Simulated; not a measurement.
Input file:

```yaml
crystal:
  periodic: [false, false, false]
  atoms:
    - {symbol: F, position_ang: [0.084376, 0.005225, -1.757569]}
    - {symbol: Al, position_ang: [-0.080498, 0.013599, -0.115175]}
    - {symbol: S, position_ang: [-0.003878, -0.018825, 1.872744]}
basis:
  gaussian: {orbitals: cc-pVDZ}
correlation: {active_space: {ras: {orbitals: [8, 0, 31], electrons: 13, max_holes: 2, max_particles: 2}, fixed_orbitals: true}}
scf: {lower_state_search: off}
output: {forces: true}
```

```sh
$ dft run in.yaml --threads 1 --pin off --events-out ev --progress --plain --max-ram 2393MiB
```

**Question.** What does the program do with this input?

**Answer.** Stopped by an error. The input was made wrong on purpose (electron count of the space is wrong), so the run isn't a sound calculation of what was asked.
```
these checks for a lower state are left out or cut short: starts, cluster_reference, orbital_swaps, neighbouring_geometries, increment
501 factors; integrals over basis functions are off by at most 6.6e-4 eV
mean field evaluation 1: about -20106.2070 eV, gradient 3.1e1 eV
mean field evaluation 2: about -20106.3476 eV, gradient 3.1e1 eV
mean field evaluation 4: about -20108.6067 eV, gradient 1.4e0 eV
mean field evaluation 8: about -20108.6556 eV, gradient 3.4e-1 eV
mean field evaluation 16: about -20108.6574 eV, gradient 2.2e-6 eV
mean field -20108.65740426 eV, -738.9795294690 hartree, gradient 2.2e-6 eV, S^2 0.000000; 0 other end points of the search recorded, 0 dependent functions left out
reference -20108.65740426 eV, -738.9795294690 hartree; 19, 19 occupied and 31, 31 virtual orbitals, 501 factors
Error: 13 electrons in 39 orbitals form no window around the highest filled level of the reference
```

The run behind this (3 atoms in its input) lasted 0.33 s of wall time on one thread of Arm Neoverse V1. The host was shared with other jobs. The program was a development build.
